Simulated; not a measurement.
Molecule: AlF$_{3}$ (charge 0, triplet). 
Coordinates optimised at B3LYP-D3(BJ)/def2-TZVP:
```
Al
F 1 1.6544
F 1 1.8128 2 110.85
F 1 1.8128 2 110.85 3 71.76
```
Charge 0, spin multiplicity 3.

Parts of the frozen-core correlation energy in STO-3G (hartree). Frozen orbitals: 8; correlated occupied orbitals by spin: 13 and 11; virtual: 3 and 5.

The reference is an unrestricted Hartree-Fock determinant, stable in this basis; the triplet is an excited state, as ground-state AlF$_{3}$ is a singlet. The program attaches cautions to coupled-cluster runs of this state: other roots.

```tsv
term	value
reference (HF)	-533.07889
MP2 opposite-spin	(withheld)
MP2 same-spin	(withheld)
CCSD correlation	-0.08166
(T)	(withheld)
T1 diagnostic	0.027
largest doubles amplitude	0.087
<S^2> of the reference	2.038
```

### Question
Fill in the missing entries.

### Answer

- MP2 opposite-spin, value: -0.04075
- MP2 same-spin, value: -0.01455
- (T), value: -0.00574
